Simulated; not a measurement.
Input file:

```yaml
crystal:
  periodic: [false, false, false]
  atoms:
    - {symbol: Si, position_ang: [0.000000, 0.000000, 0.000000]}
    - {symbol: Ga, position_ang: [0.000000, 0.000000, 2.402100]}
basis:
  gaussian: {orbitals: cc-pVDZ, point_charges: [{charge: -1.00, position_ang: [3.263, 0.796, -0.702]}]}
total_charge: 1
magnetization: {spin_polarized: false, initial_magnetization: 2}
correlation: {method: bccd, electrons: outside_noble_gas}
output: {forces: true}
```

```sh
$ dft run in.yaml --threads 1 --pin off --events-out ev --progress --plain --max-ram 2393MiB
```

(1) Roughly how long does this take on 1 thread of Arm Neoverse V2, shared host, and how much host memory?

```
509 factors; integrals over basis functions are off by at most 6.8e-4 eV
mean field evaluation 1: about -60190.2572 eV, gradient 4.9e0 eV
mean field evaluation 2: about -60190.3203 eV, gradient 4.9e0 eV
mean field evaluation 4: about -60190.7150 eV, gradient 1.2e0 eV
mean field evaluation 8: about -60190.8758 eV, gradient 6.7e-1 eV
mean field evaluation 16: about -60191.0033 eV, gradient 1.6e-4 eV
mean field evaluation 32: about -60190.9912 eV, gradient 2.6e-1 eV
mean field evaluation 64: about -60190.7820 eV, gradient 1.3e0 eV
mean field evaluation 96: about -60190.9998 eV, gradient 4.9e-1 eV
mean field evaluation 128: about -60186.1198 eV, gradient 1.0e1 eV
mean field evaluation 160: about -60183.1413 eV, gradient 2.7e-1 eV
...
cycle   9  -3.11273375 eV  change   -3.1e-6 eV  update   9.2e-5
cycle  10  -3.11274291 eV  change   -9.2e-6 eV  update   5.5e-5
cycle  11  -3.11275093 eV  change   -8.0e-6 eV  update   2.9e-5
cycle  12  -3.11275353 eV  change   -2.6e-6 eV  update   1.4e-5
cycle  13  -3.11275233 eV  change    1.2e-6 eV  update   7.9e-6
cycle  14  -3.11275307 eV  change   -7.4e-7 eV  update   4.2e-6
cycle  15  -3.11275291 eV  change    1.6e-7 eV  update   1.9e-6
cycle  16  -3.11275304 eV  change   -1.3e-7 eV  update   8.8e-7
cycle  17  -3.11275287 eV  change    1.7e-7 eV  update   4.0e-7
cycle  18  -3.11275284 eV  change    3.2e-8 eV  update   1.7e-7
the calculation of the forces begins
Total energy: -60194.11608622 eV, -2212.0929651314 hartree
Atom 0 at     0.000000     0.000000     0.000000 Å, force     0.881605     0.215065    -2.399910 eV/Å
Atom 1 at     0.000000     0.000000     2.402100 Å, force     0.290284     0.070814     1.934094 eV/Å
Dipole moment:     0.322542     0.078683    -0.594050 e Å
```

Forces (eV/Å):
```
Si   0.882  0.215 -2.400
Ga   0.290  0.071  1.934
```

Answers

(1) 7 s wall and 0.11 GiB.
